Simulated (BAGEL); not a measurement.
# SiN2H5 (SMILES N[SiH]N): UHF/STO-3G (density fitting with qzvpp-jkfit)

What is the vertical ionisation energy of SiN2H5 at UHF/STO-3G (density fitting with qzvpp-jkfit)? 

Program for the calculation: BAGEL 1.2.2.

2 further runs of the same task are left out: 2 set aside as unsound or not needed.

### 1 The molecule

SiN2H5: 8 atoms, total charge 0, spin state doublet. SMILES: `N[SiH]N`. Geometry: relaxed at PBE0-D4/def2-TZVP. This is one conformer, not always the lowest.

Bond lengths: N1–Si2 1.713 Å, Si2–N3 1.720 Å, N1–H4 1.008 Å, N1–H5 1.005 Å, Si2–H6 1.504 Å, N3–H7 1.008 Å, N3–H8 1.008 Å. Angles: N1–Si2–N3 106.1°, N1–Si2–H6 117.2°, N3–Si2–H6 103.6°, Si2–N1–H4 122.2°, Si2–N1–H5 121.8°, Si2–N3–H7 120.2°, Si2–N3–H8 119.6°, H4–N1–H5 112.8°, H7–N3–H8 111.5°.

### 2 The energy at UHF/STO-3G (density fitting with qzvpp-jkfit)

Input file hf.json:

```json
{ "bagel" : [

{
  "title" : "molecule",
  "basis" : "sto-3g",
  "df_basis" : "qzvpp-jkfit",
  "angstrom" : "true",
  "geometry" : [
    { "atom" : "N", "xyz" : [   -1.027000,    0.622100,   -0.768300 ] },
    { "atom" : "Si", "xyz" : [    0.527700,    0.579900,   -0.050700 ] },
    { "atom" : "N", "xyz" : [    0.789500,   -1.052600,    0.425100 ] },
    { "atom" : "H", "xyz" : [   -1.817900,    0.144500,   -0.364600 ] },
    { "atom" : "H", "xyz" : [   -1.296600,    1.349400,   -1.406800 ] },
    { "atom" : "H", "xyz" : [    0.716400,    1.354100,    1.225100 ] },
    { "atom" : "H", "xyz" : [    0.730800,   -1.794000,   -0.255200 ] },
    { "atom" : "H", "xyz" : [    1.468900,   -1.260500,    1.139500 ] }
  ]
},
{
  "title" : "uhf",
  "nopen" : 1
},
{
  "title" : "print",
  "file" : "orbitals.molden",
  "orbitals" : "true"
}

]}
```

Command:

```sh
$ BAGEL_NUM_THREADS=1 BAGEL hf.json > hf.out
```

Standard output:

```text
* using 1 threads per process

  ===============================================================
  ===============================================================

  *** Geometry ***

  { "atom" : "N", "xyz" : [     -1.940749,      1.175599,     -1.451877 ] },
  { "atom" : "Si", "xyz" : [      0.997208,      1.095852,     -0.095809 ] },
  { "atom" : "N", "xyz" : [      1.491939,     -1.989126,      0.803323 ] },
  { "atom" : "H", "xyz" : [     -3.435333,      0.273065,     -0.688994 ] },
  { "atom" : "H", "xyz" : [     -2.450219,      2.549996,     -2.658467 ] },
  { "atom" : "H", "xyz" : [      1.353800,      2.558878,      2.315103 ] },
  { "atom" : "H", "xyz" : [      1.381012,     -3.390169,     -0.482258 ] },
  { "atom" : "H", "xyz" : [      2.775819,     -2.382000,      2.153343 ] },

  Number of auxiliary basis functions:      372

  Since a DF basis is specified, we compute 2- and 3-index integrals:
    o Being stored without compression. Storage requirement is 0.002 GB

  Number of basis functions:       24
  Number of electrons      :       33

    * METHOD: MOLECULE                             0.09

  *** Open-shell HF ***

  === Nuclear Repulsion ===
   111.0287109078

      * DIIS with orbital gradients will be used.

  === UHF iteration (sto-3g) ===
      0       -395.90715885          0.02762730           0.01
      1       -395.94797383          0.00638650           0.01
      2       -395.95189035          0.00228873           0.01
      3       -395.95244172          0.00091216           0.02
      4       -395.95269967          0.00022762           0.01
      5       -395.95272956          0.00005094           0.01
      6       -395.95273292          0.00002137           0.01
      7       -395.95273385          0.00001051           0.01
      8       -395.95273418          0.00000418           0.01
      9       -395.95273423          0.00000146           0.02
     10       -395.95273424          0.00000063           0.01
     11       -395.95273424          0.00000020           0.01
     12       -395.95273424          0.00000006           0.02
     13       -395.95273424          0.00000002           0.01
     14       -395.95273424          0.00000001           0.01
    * SCF iteration converged.

    * S^2 (UHF) is 0.7524

    * Permanent dipole moment:
           (   -0.317293,    -0.180462,     0.266124) a.u.

    * METHOD: UHF                                  0.27

    * METHOD: PRINT                                0.00

  ===============================================================
```

Wall time 0.48 s (1 thread of Arm Neoverse V1, shared host).

### 3 The singlet cation, same level

Input file calc.json:

```json
{ "bagel" : [

{
  "title" : "molecule",
  "basis" : "sto-3g",
  "df_basis" : "qzvpp-jkfit",
  "angstrom" : true,
  "geometry" : [
    { "atom" : "N", "xyz" : [      -1.027000,       0.622100,      -0.768300 ] },
    { "atom" : "Si", "xyz" : [       0.527700,       0.579900,      -0.050700 ] },
    { "atom" : "N", "xyz" : [       0.789500,      -1.052600,       0.425100 ] },
    { "atom" : "H", "xyz" : [      -1.817900,       0.144500,      -0.364600 ] },
    { "atom" : "H", "xyz" : [      -1.296600,       1.349400,      -1.406800 ] },
    { "atom" : "H", "xyz" : [       0.716400,       1.354100,       1.225100 ] },
    { "atom" : "H", "xyz" : [       0.730800,      -1.794000,      -0.255200 ] },
    { "atom" : "H", "xyz" : [       1.468900,      -1.260500,       1.139500 ] }
  ]
},

{ "title" : "hf", "charge" : 1 },

{ "title" : "print", "file" : "orbitals.molden", "orbitals" : true }

]}
```

Command:

```sh
$ BAGEL_NUM_THREADS=1 BAGEL calc.json > calc.out
```

Standard output:

```text
* using 1 threads per process

  ===============================================================
  ===============================================================

  *** Geometry ***

  { "atom" : "N", "xyz" : [     -1.940749,      1.175599,     -1.451877 ] },
  { "atom" : "Si", "xyz" : [      0.997208,      1.095852,     -0.095809 ] },
  { "atom" : "N", "xyz" : [      1.491939,     -1.989126,      0.803323 ] },
  { "atom" : "H", "xyz" : [     -3.435333,      0.273065,     -0.688994 ] },
  { "atom" : "H", "xyz" : [     -2.450219,      2.549996,     -2.658467 ] },
  { "atom" : "H", "xyz" : [      1.353800,      2.558878,      2.315103 ] },
  { "atom" : "H", "xyz" : [      1.381012,     -3.390169,     -0.482258 ] },
  { "atom" : "H", "xyz" : [      2.775819,     -2.382000,      2.153343 ] },

  Number of auxiliary basis functions:      372

  Since a DF basis is specified, we compute 2- and 3-index integrals:
    o Being stored without compression. Storage requirement is 0.002 GB

  Number of basis functions:       24
  Number of electrons      :       33

    * METHOD: MOLECULE                             0.09

  *** RHF ***

  === Nuclear Repulsion ===
   111.0287109078

      * DIIS with orbital gradients will be used.

  === RHF iteration (sto-3g) ===
      0       -395.73688420          0.01483626           0.01
      1       -395.77706258          0.00608375           0.01
      2       -395.78332670          0.00101234           0.01
      3       -395.78361857          0.00035839           0.01
      4       -395.78366088          0.00008568           0.01
      5       -395.78366433          0.00002668           0.01
      6       -395.78366469          0.00000502           0.01
      7       -395.78366470          0.00000123           0.01
      8       -395.78366470          0.00000035           0.01
      9       -395.78366470          0.00000016           0.01
     10       -395.78366470          0.00000006           0.01
     11       -395.78366470          0.00000003           0.01
     12       -395.78366470          0.00000001           0.01
    * SCF iteration converged.

    * Permanent dipole moment:
           (   -0.911348,    -0.444954,     0.165921) a.u.

    * METHOD: HF                                   0.14

    * METHOD: PRINT                                0.00

  ===============================================================
```

Run time: 0.36 s. Hardware: 1 thread of Arm Neoverse V1, shared host.

### 4 Results

At UHF/STO-3G (density fitting with qzvpp-jkfit):

| quantity | value |
| --- | --- |
| doublet SiN2H5: total energy | -395.95273 Eh |
| doublet SiN2H5: dipole moment | 1.15 D |
| doublet SiN2H5: ⟨S²⟩ | 0.752 |
| singlet cation: total energy | -395.78366 Eh |
| singlet cation: HOMO energy | -14.62 eV |
| singlet cation: LUMO energy | -3.76 eV |
| singlet cation: HOMO–LUMO gap | 10.86 eV |
| vertical ionisation energy (to the singlet cation) | 4.601 eV |

**Reading.** Removing an electron at fixed nuclei costs 4.60 eV (444 kJ/mol). Only the singlet of the ionised species was computed; a triplet could lie lower. In a minimal basis such a difference can be off by several eV, whatever the method.
